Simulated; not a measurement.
input.yaml

```yaml
crystal:
  periodic: [false, false, false]
  atoms:
    - { symbol: "N", position_ang: [0.0353, -0.0016, -1.9816] }
    - { symbol: H, position_ang: [-0.6987, -0.6381, -1.6456] }
    - { symbol: H, position_ang: [0.9043, -0.2301, -1.4799] }
    - { symbol: H, position_ang: [-0.2332, 0.9591, -1.7331] }
    - { symbol: H, position_ang: [0.1627, -0.092, -2.9952] }
    - { symbol: C, position_ang: [-0.0375, -0.0003, 2.0473] }
    - { symbol: F, position_ang: [0.0218, 0.021, 0.6596] }
    - { symbol: H, position_ang: [0.4573, 0.8987, 2.4135] }
    - { symbol: H, position_ang: [0.4757, -0.8993, 2.3826] }
    - { symbol: H, position_ang: [-1.0877, -0.0174, 2.3323] }
total_charge: 1
magnetization:
  spin_polarized: true
basis:
  gaussian: { orbitals: def2-SVP }
hamiltonian:
  xc: { name: BHLYP }
relax:
  f_tol: 0.02
  max_steps: 40
```

Command:

```bash
$ dft run input.yaml --threads 2 --pin off --max-ram 3072MiB --backend cpu --events-out ev --progress --plain --runs-dir out
```

Hardware: 2 threads of Arm Neoverse N1, on a shared host.

Q: Roughly how long does this run take, and how much memory?

A: 57 s, with a peak of 0.19 GiB, for 18 ionic steps.
